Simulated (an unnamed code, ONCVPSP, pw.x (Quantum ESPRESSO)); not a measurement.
**Equation-of-state test of one ONCV potential (As (Z = 33))**

```
Element                 : arsenic (As)
Generator               : ONCVPSP 4.0.1
Type                    : optimised norm-conserving Vanderbilt (ONCV)
Functional              : PBE
Relativity              : scalar-relativistic
Frozen core             : [Ar] 3d10
Valence charge          : 5
Reference configuration : 4s1 4p4
Partial waves           : 4s: rc 1.45 bohr, ncon 3, nbas 6, qcut 5 1/bohr, 2 projectors, debl 0.7 Ha; 4p: rc 1.70 bohr, ncon 3, nbas 7, qcut 5.2 1/bohr, 1 projector
Local potential         : polynomial inside 1.30 bohr (lpopt 5, dvloc0 4 Ha)
Core correction         : none
```

Crystal test: diamond As in pw.x 7.5, no spin, 8³ k-points, Fermi–Dirac smearing 0.01 Ry, cutoffs 35/140 Ry. The reference is all-electron LAPW (unnamed code) with the same functional, mesh and smearing; V0 and B0 come from Birch–Murnaghan fits to the pressures at five volumes. Errors are pseudo minus all-electron; Δ is the rms difference of the E(V) curves that follow from these fits, minima aligned, over ±6 % about the mean V0. Mesh and smearing are coarse, so the numbers serve the comparison and aren't converged zero-temperature values; the lattice is a test structure that the element need not adopt.

| V (Å³/atom) | P all-electron (GPa) | P pseudo (GPa) |
| --- | --- | --- |
| 27.211 | 2.62 | -4.36 |
| 27.927 | 1.24 | -5.07 |
| 28.643 | 0.02 | -5.70 |
| 29.359 | -1.07 | -6.26 |
| 30.075 | -2.04 | -6.76 |

All-electron: a0 = 6.120 Å (V0 = 28.65 Å³/atom), B0 = 46.1 GPa.

Pseudopotential: mean pressure error (GPa): -5.78. The pressure does not cross zero within the volumes sampled, so no fit is given. This is a poor potential for the solid. 

At the middle volume, how do free energy and pressure move when the wave cutoff is lowered (ecutrho kept at four times it)?

```csv
cutoff (Ry),shift of F (meV/atom),shift of P (GPa)
16,+416.9,-7.88
21,+65.5,-2.15
28,+1.3,-0.04
```

The 8 pw.x runs together took about 24 s on one core of a shared server CPU.
